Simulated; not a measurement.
Gas-phase electronic energies from the program, PBE0-D4/def2-TZVP geometries. CCSD(T)/CBS adds triple-zeta CCSD(T) − MP2 to the extrapolated MP2 energy (def2 sets, frozen cores). This one scheme is used for every species. Functionals use def2-TZVPP. Triplets are unrestricted, without spin–orbit coupling. One conformer a species, not always the lowest.

Reaction (formal loss of a carbene): `CC(O)(O)F` → `[CH2]` (triplet) + `OC(O)F`

(1) Is it downhill or uphill in electronic energy at CCSD(T)/CBS, and by how much? (Best estimate.)

(2) What do these levels give: r2SCAN-D4, ωB97X-V, MP2/def2-TZVPP, SCS-MP2/def2-TZVPP, CCSD(T)/def2-TZVPP, HF/CBS(def2)? (Best estimate.)

Largest T1 diagnostic among the species: 0.011.

## Answers

(1) The program gave: Uphill: ΔE = +466.6 kJ/mol.

(2) Computed: r2SCAN-D4 446.4, ωB97X-V 478.2, MP2/def2-TZVPP 466.0, SCS-MP2/def2-TZVPP 465.6, CCSD(T)/def2-TZVPP 453.8, HF/CBS(def2) 317.5 kJ/mol.

From PBE to PBE0 (25 % exact exchange), in def2-TZVPP and without D4, ΔE moves by −6.7 kJ/mol. The D4 term adds +9.6 kJ/mol with B3LYP and +5.1 kJ/mol with PBE0; it sums over pairs of atoms, weighted by their polarisabilities, and B3LYP, whose exchange is more repulsive, gets the larger term.

B3LYP here is the variant with VWN-RPA as its local correlation; programs differ in this.

Wall-clock times of runs on species here (3 to 10 atoms): PBE0-D4/def2-TZVPP single point (3 runs), 0.5 to 2.1 s each; wB97X-V/def2-TZVPP single point (3 runs), 0.96 to 5 s each; PBE0-D4/def2-TZVP relaxation (3 runs), 2.4 to 16 s each; CCSD(T)/def2-TZVPP single point (3 runs), 1 to 90 s each. They ran on 2 to 4 threads of various AMD EPYC and Arm Neoverse processors. The hosts were shared, and the program was a development build.
